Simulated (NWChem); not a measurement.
## Lowest excitation of acetic acid (C2H4O2)

SMILES: CC(=O)O
```xyz
8

C      1.3480     0.3505     0.0000
C     -0.0703    -0.1359     0.0000
O     -0.9451     0.8829     0.0000
O     -0.4204    -1.2855     0.0000
H      2.0306    -0.5058     0.0000
H      1.5274     0.9785    -0.8848
H      1.5274     0.9785     0.8848
H     -1.8277     0.4815     0.0000
```
Charge 0, spin multiplicity 1.

All runs are NWChem calculations. All single points use one geometry, from PBE0/def2-SVP, a minimum by its harmonic frequencies. It is one conformer; others weren't searched.

Basis set: def2-SVP.

The correlated methods keep 4 core orbitals frozen. B3LYP has NWChem's definition, with VWN1-RPA local correlation. Coupled-cluster values serve here as a point of comparison, not as the truth.

### Question
For the lowest vertical singlet excitation energy, TD-CAM-B3LYP gives 5.98 eV and TD-PBE gives 5.75 eV. What do TD-B3LYP, EOM-CCSD, CIS give?

### Answer
TD-B3LYP: 5.90 eV; EOM-CCSD: 6.14 eV; CIS: 6.89 eV.
